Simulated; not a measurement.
**H8Si3: relaxing the atoms and harmonic vibrations**

Aim: for H8Si3, 2 runs in a chain (relaxing the atoms and harmonic vibrations).

Computed with an electronic-structure code (DFT PBE0, Gaussian basis def2-TZVPP, unless a step's input says otherwise).

### Step 1. The starting structure

Bond lengths: Si1–Si2 2.295 Å, Si2–Si3 2.295 Å, Si1–H4 1.487 Å, Si1–H5 1.487 Å, Si1–H6 1.487 Å, Si2–H7 1.492 Å, Si2–H8 1.492 Å, Si3–H9 1.487 Å, Si3–H10 1.487 Å, Si3–H11 1.487 Å. Angles (14 of 18 angles, heavy atoms first): Si1–Si2–Si3 104.9°, Si1–Si2–H7 111.0°, Si1–Si2–H8 111.0°, Si3–Si2–H7 111.0°, Si3–Si2–H8 111.0°, Si2–Si1–H4 110.5°, Si2–Si1–H5 110.5°, Si2–Si1–H6 110.6°, Si2–Si3–H9 110.6°, Si2–Si3–H10 110.5°, Si2–Si3–H11 110.5°, H7–Si2–H8 108.0°, H4–Si1–H5 108.5°, H4–Si1–H6 108.3°.

As a file:

```xyz
11

Si   -1.8071    0.3557    0.2284
Si   -0.0297   -0.8018   -0.6478
Si    1.8284    0.2165    0.2339
H    -1.8026    0.2735    1.7130
H    -1.7418    1.7882   -0.1647
H    -3.0921   -0.2065   -0.2667
H    -0.0246   -0.7261   -2.1383
H    -0.0855   -2.2417   -0.2594
H     3.0680   -0.4425   -0.2576
H     1.8739    1.6497   -0.1594
H     1.8131    0.1350    1.7184
```

### Step 2. Relaxing the atoms: H8Si3

Contents of input.yaml:

```yaml
relax:
  f_tol: 0.001
  max_steps: 200
crystal:
  periodic: [false, false, false]
  atoms:
    - { symbol: Si, position_ang: [-1.80714, 0.35574, 0.22845] }
    - { symbol: Si, position_ang: [-0.02975, -0.80182, -0.64776] }
    - { symbol: Si, position_ang: [1.82837, 0.2165, 0.23385] }
    - { symbol: H, position_ang: [-1.80258, 0.27348, 1.71304] }
    - { symbol: H, position_ang: [-1.74178, 1.7882, -0.16473] }
    - { symbol: H, position_ang: [-3.09209, -0.20651, -0.2667] }
    - { symbol: H, position_ang: [-0.02464, -0.72611, -2.13826] }
    - { symbol: H, position_ang: [-0.08547, -2.24174, -0.25937] }
    - { symbol: H, position_ang: [3.06802, -0.44245, -0.25756] }
    - { symbol: H, position_ang: [1.87393, 1.64972, -0.15936] }
    - { symbol: H, position_ang: [1.81313, 0.13499, 1.71841] }
basis:
  gaussian: { orbitals: def2-TZVPP }
hamiltonian:
  xc: pbe0
```

Run with:

```
$ dft run input.yaml --threads 8 --pin off --max-ram 16384MiB --backend cpu --events-out ev --progress --plain --runs-dir out
```

Output, cut to the lines that bear on the results:

```text
Warning: RAYON_NUM_THREADS=8 ignored (pool sized by the plan → 8); use --threads N
[...]
Functional definition: PBE0
[...]
1345 factors; their error is unknown
[...]
mean field -23753.41425002 eV, -872.9218730457 hartree, gradient 5.1e-6 eV, S^2 0.000000; 0 other end points of the search recorded, 0 dependent functions left out
[...]
reference -23753.41428776 eV, -872.9218744326 hartree; 25, 25 occupied and 213, 213 virtual orbitals, 1345 factors
relax step   1: F+E_penalty+E_count = -23753.41425002 eV  Δ(F+E_penalty+E_count) = +0.000e0 eV  max|allowed force component| = 5.905e-1 eV/Å  Δτ_max = 0.0000 Å  (24 SCF iters, accepted)
[...]
relax step   3: F+E_penalty+E_count = -23753.45562623 eV  Δ(F+E_penalty+E_count) = -2.006e-2 eV  max|allowed force component| = 2.380e-2 eV/Å  Δτ_max = 0.0542 Å  (26 SCF iters, accepted)
[...]
relax step   5: F+E_penalty+E_count = -23753.42291938 eV  Δ(F+E_penalty+E_count) = +3.443e-2 eV  max|allowed force component| = 5.778e-1 eV/Å  Δτ_max = 0.0905 Å  (26 SCF iters, rejected (line search))
[...]
relax step   7: F+E_penalty+E_count = -23753.45901510 eV  Δ(F+E_penalty+E_count) = -3.174e-4 eV  max|allowed force component| = 4.284e-3 eV/Å  Δτ_max = 0.0275 Å  (26 SCF iters, accepted)
[...]
relax step   8: F+E_penalty+E_count = -23753.45840865 eV  Δ(F+E_penalty+E_count) = +6.065e-4 eV  max|allowed force component| = 7.912e-2 eV/Å  Δτ_max = 0.0064 Å  (28 SCF iters, rejected (line search))
[...]
relax step   9: F+E_penalty+E_count = -23753.45901956 eV  Δ(F+E_penalty+E_count) = -4.455e-6 eV  max|allowed force component| = 1.393e-4 eV/Å  Δτ_max = 0.0008 Å  (18 SCF iters, accepted)
1345 factors; their error is unknown
mean field -23753.45901956 eV, -872.9235182960 hartree, gradient 3.3e-5 eV, S^2 0.000000; 1 other end points of the search recorded, 0 dependent functions left out
[...]
reference -23753.45905800 eV, -872.9235197088 hartree; 25, 25 occupied and 213, 213 virtual orbitals, 1345 factors
Total energy: -23753.45905800 eV, -872.9235197088 hartree
Atom 0 at    -1.921894     0.351954     0.221678 Å, force     0.000108    -0.000057    -0.000042 eV/Å
Atom 1 at    -0.027744    -0.747777    -0.604102 Å, force     0.000006     0.000139     0.000110 eV/Å
Atom 2 at     1.942519     0.203945     0.227415 Å, force    -0.000112    -0.000049    -0.000041 eV/Å
Atom 3 at    -1.950806     0.270482     1.706615 Å, force     0.000041     0.000007    -0.000093 eV/Å
Atom 4 at    -1.889975     1.785977    -0.172110 Å, force     0.000038    -0.000090     0.000028 eV/Å
Atom 5 at    -3.167611    -0.260443    -0.312653 Å, force    -0.000040     0.000005     0.000002 eV/Å
Atom 6 at    -0.022675    -0.673143    -2.092447 Å, force    -0.000000     0.000016     0.000103 eV/Å
Atom 7 at    -0.083396    -2.185827    -0.217213 Å, force     0.000004     0.000104    -0.000005 eV/Å
Atom 8 at     3.139324    -0.502000    -0.303293 Å, force     0.000039     0.000001     0.000002 eV/Å
Atom 9 at     2.021546     1.636164    -0.166301 Å, force    -0.000045    -0.000087     0.000027 eV/Å
Atom 10 at     1.960713     0.120666     1.712421 Å, force    -0.000040     0.000010    -0.000093 eV/Å
Dipole moment:    -0.000399    -0.010755    -0.008688 e Å
```

Wall time 18 s (8 threads of Arm Neoverse V1, shared host); peak memory 0.68 GiB.

Step by step:

| step | E - E(step 1) (eV) | largest force component (eV/Å) |
| --- | --- | --- |
| 1 | 0.0000 | 0.5905 |
| 2 | -0.0213 | 0.1869 |
| 3 | -0.0414 | 0.0238 |
| 4 | -0.0431 | 0.0216 |
| 5 | -0.0087 | 0.5778 |
| 6 | -0.0444 | 0.0038 |
| 7 | -0.0448 | 0.0043 |
| 8 | -0.0442 | 0.0791 |
| 9 | -0.0448 | 0.0001 |

Step 1 is the start. Steps 5, 8 were tried and not accepted.

Before: Bond lengths: Si1–Si2 2.295 Å, Si2–Si3 2.295 Å, Si1–H4 1.487 Å, Si1–H5 1.487 Å, Si1–H6 1.487 Å, Si2–H7 1.492 Å, Si2–H8 1.492 Å, Si3–H9 1.487 Å, Si3–H10 1.487 Å, Si3–H11 1.487 Å. Angles (14 of 18 angles, heavy atoms first): Si1–Si2–Si3 104.9°, Si1–Si2–H7 111.0°, Si1–Si2–H8 111.0°, Si3–Si2–H7 111.0°, Si3–Si2–H8 111.0°, Si2–Si1–H4 110.5°, Si2–Si1–H5 110.5°, Si2–Si1–H6 110.6°, Si2–Si3–H9 110.6°, Si2–Si3–H10 110.5°, Si2–Si3–H11 110.5°, H7–Si2–H8 108.0°, H4–Si1–H5 108.5°, H4–Si1–H6 108.3°.

After: Bond lengths: Si1–Si2 2.341 Å, Si2–Si3 2.341 Å, Si1–H4 1.487 Å, Si1–H5 1.487 Å, Si1–H6 1.487 Å, Si2–H7 1.490 Å, Si2–H8 1.490 Å, Si3–H9 1.487 Å, Si3–H10 1.487 Å, Si3–H11 1.487 Å. Angles (14 of 18 angles, heavy atoms first): Si1–Si2–Si3 111.4°, Si1–Si2–H7 109.4°, Si1–Si2–H8 109.4°, Si3–Si2–H7 109.4°, Si3–Si2–H8 109.4°, Si2–Si1–H4 110.0°, Si2–Si1–H5 110.0°, Si2–Si1–H6 110.9°, Si2–Si3–H9 110.9°, Si2–Si3–H10 110.0°, Si2–Si3–H11 110.0°, H7–Si2–H8 107.9°, H4–Si1–H5 108.5°, H4–Si1–H6 108.7°.

### Step 3. Harmonic vibrations

It takes the final geometry of step 2.

Contents of input.yaml:

```yaml
crystal:
  periodic: [false, false, false]
  atoms:
    - { symbol: Si, position_ang: [-1.92189439, 0.35195435, 0.22167838] }
    - { symbol: Si, position_ang: [-0.02774351, -0.74777676, -0.60410159] }
    - { symbol: Si, position_ang: [1.942519, 0.20394515, 0.22741493] }
    - { symbol: H, position_ang: [-1.950806, 0.27048198, 1.70661477] }
    - { symbol: H, position_ang: [-1.88997529, 1.78597709, -0.17211044] }
    - { symbol: H, position_ang: [-3.16761145, -0.26044257, -0.31265327] }
    - { symbol: H, position_ang: [-0.02267541, -0.67314285, -2.09244719] }
    - { symbol: H, position_ang: [-0.08339606, -2.18582688, -0.21721251] }
    - { symbol: H, position_ang: [3.13932405, -0.50199983, -0.30329277] }
    - { symbol: H, position_ang: [2.02154637, 1.63616434, -0.16630138] }
    - { symbol: H, position_ang: [1.96071269, 0.12066598, 1.71242108] }
basis:
  gaussian: { orbitals: def2-TZVPP }
hamiltonian:
  xc: pbe0
phonons: {}
```

Run with:

```
$ dft run input.yaml --threads 8 --pin off --max-ram 16384MiB --backend cpu --events-out ev --progress --plain --runs-dir out
```

Output, cut to the lines that bear on the results:

```text
Warning: RAYON_NUM_THREADS=8 ignored (pool sized by the plan → 8); use --threads N
[...]
[... 1 set-up line as earlier in the session ...]
[...]
1345 factors; their error is unknown
[...]
mean field -23753.45901956 eV, -872.9235182960 hartree, gradient 6.6e-5 eV, S^2 0.000000; 0 other end points of the search recorded, 0 dependent functions left out
[...]
reference -23753.45905800 eV, -872.9235197088 hartree; 25, 25 occupied and 213, 213 virtual orbitals, 1345 factors
[...]
1345 factors; their error is unknown
[...]
mean field -23753.45894052 eV, -872.9235153913 hartree, gradient 1.2e-6 eV, S^2 0.000000; 0 other end points of the search recorded, 0 dependent functions left out
[...]
reference -23753.45897896 eV, -872.9235168042 hartree; 25, 25 occupied and 213, 213 virtual orbitals, 1345 factors
[...]
1345 factors; their error is unknown
[...]
Atom 3 at    -1.950806     0.270482     1.706615 Å, force     0.000041     0.000007    -0.000092 eV/Å
Atom 4 at    -1.889975     1.785977    -0.172110 Å, force     0.000038    -0.000089     0.000028 eV/Å
Atom 5 at    -3.167611    -0.260443    -0.312653 Å, force    -0.000039     0.000005     0.000002 eV/Å
Atom 6 at    -0.022675    -0.673143    -2.092447 Å, force     0.000000     0.000017     0.000104 eV/Å
Atom 7 at    -0.083396    -2.185827    -0.217213 Å, force     0.000004     0.000105    -0.000006 eV/Å
Atom 8 at     3.139324    -0.502000    -0.303293 Å, force     0.000039     0.000002     0.000003 eV/Å
Atom 9 at     2.021546     1.636164    -0.166301 Å, force    -0.000044    -0.000086     0.000027 eV/Å
Atom 10 at     1.960713     0.120666     1.712421 Å, force    -0.000041     0.000010    -0.000092 eV/Å
Dipole moment:    -0.000399    -0.010752    -0.008686 e Å
Vibrations: 85.36 94.08 100.52 309.55 386.17 411.85 428.00 462.35 560.70 588.51 703.68 708.17 865.70 878.51 917.90 935.74 936.54 940.29 943.71 2195.60 2204.23 2209.44 2213.61 2221.11 2221.82 2223.35 2226.32 cm⁻¹, zero-point energy 1.796085 eV
```

Run time: 29 s. Hardware: 8 threads of Arm Neoverse V1, shared host; peak memory 0.68 GiB.

Harmonic frequencies from the force constants, with rigid motions projected out (i: imaginary):

```csv
mode,cm⁻¹
1,85
2,94
3,101
4,310
5,387
6,412
7,428
8,463
9,561
10,589
11,704
12,708
13,866
14,879
15,918
16,936
17,937
18,940
19,944
20,2196
21,2205
22,2210
23,2214
24,2221
25,2222
26,2224
27,2227
```

### Step 4. Results

```
step  energy above the lowest (eV)  charge  2S+1 typed  ⟨S²⟩  dipole (D)  time
   2                         0.000       0           1  0.00        0.07  18 s
   3                         0.000       0           1  0.00        0.07  29 s
```

| quantity | value |
| --- | --- |
| harmonic frequencies (step 3) | 85 to 2227 cm⁻¹ |
| zero-point energy (step 3) | 1.796 eV |

**Reading.** In step 3 all modes are real: a minimum.
